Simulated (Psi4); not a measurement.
Psi4 was given this input:
```
memory 2 GB

molecule {
-1 1
C    -0.11782134    0.97244023    0.00402460
C     1.20949826    1.06784053    0.01132795
Cl   -0.59700984   -0.85895942   -0.00717248
H     1.97685805    0.28124257    0.01154024
H     1.62224777    2.07938296    0.01827654
}

set {
  basis pcseg-1
}

energy('svwn')
print_variables()
```

Q: What does this run give for the total energy, nuclear repulsion energy, number of basis functions?

A: 
```yaml
total_energy: -535.9561 Eh
nuclear_repulsion_energy: 77.9649 Eh
number_of_basis_functions: 56
```

A gas-phase anion may not be bound at this level; its values then depend on the basis.
